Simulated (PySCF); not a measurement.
Vertical excitation energies

Compound: 3-chloro-1-butene, C₄H₇Cl.
SMILES: `C=C[C@H](C)Cl`

Level of theory: TDDFT CAM-B3LYP/def2-SVPD, vertical, gas phase, core orbitals frozen in the response in PySCF 2.14.0, density-fitted response routines. The structure is a single PBE0-D3(BJ)/def2-SVP conformer in the gas phase; no vibrational or solvent corrections. Torsions of this conformer, `[CH2:1]=[CH:2][C@H:3]([CH3:4])[Cl:5]`: C1–C2–C3–C4 -122°.

Q: What does the calculation give for the low-lying excited states?

A: 

```csv
state,E (eV),ν̃ (cm⁻¹),f,"main configurations (H = HOMO, L = LUMO)"
S1,6.77,54600,0.113,"H→L (54%), H-2→L (31%)"
S2,6.90,55620,0.0018,H-1→L (82%)
S3,7.30,58880,0.284,"H-2→L (54%), H→L (36%)"
S4,7.64,61640,0.129,"H→L+1 (74%), H→L+2 (10%)"
S5,8.03,64760,0.0093,"H-3→L (28%), H→L+2 (16%), H→L+4 (13%)"
S6,8.04,64880,0.011,"H→L+3 (64%), H→L+4 (10%)"
S7,8.33,67190,0.0096,"H-1→L+1 (35%), H-1→L+4 (25%), H-1→L+5 (9%)"
S8,8.34,67230,0.018,"H→L+2 (43%), H-3→L (17%), H-2→L+1 (8%)"
S9,8.38,67620,0.016,"H→L+4 (35%), H-2→L+1 (14%), H-3→L (11%)"
S10,8.47,68300,0.062,"H-1→L+1 (30%), H-1→L+2 (20%), H-1→L+3 (19%)"
```

Triplets, Tamm–Dancoff:

```csv
state,E (eV),λ (nm),"main configurations (H = HOMO, L = LUMO)"
T1,4.29,289.3,H→L (77%)
T2,6.29,197.2,"H-1→L (54%), H-2→L (14%)"
T3,6.33,195.9,"H-2→L (48%), H-1→L (17%)"
T4,7.36,168.4,"H→L+1 (46%), H→L+3 (14%), H→L+2 (12%)"
```

The lowest singlet comes at 183 nm (653 kJ/mol) in the vacuum ultraviolet; it is of moderate strength; its leading configuration is HOMO→LUMO (54%). The strongest level in the table is S3 at 7.30 eV (170 nm, f = 0.284). S7/S8 lie within about 0.01 eV of each other. Löwdin shares by element: HOMO carbon 66% or more, chlorine 20%; LUMO carbon 60% or more, chlorine 22% (atoms not listed hold the other 18%). The listed states span 1.70 eV, and the widest gap between neighbours is 0.40 eV (S2 to S3). The oscillator strengths of these states sum to 0.653; summed over the whole spectrum of an exact calculation they would give the number of electrons, 48 (Thomas–Reiche–Kuhn). Weighted by f, the mean energy of these states is 7.48 eV. All these states lie below the vertical ionisation energy of 10.10 eV (ΔSCF). Only the lowest 10 singlets were computed, as vertical energies without vibronic structure.

On one thread, Arm Neoverse V1, shared host, this took 1.9 min wall.
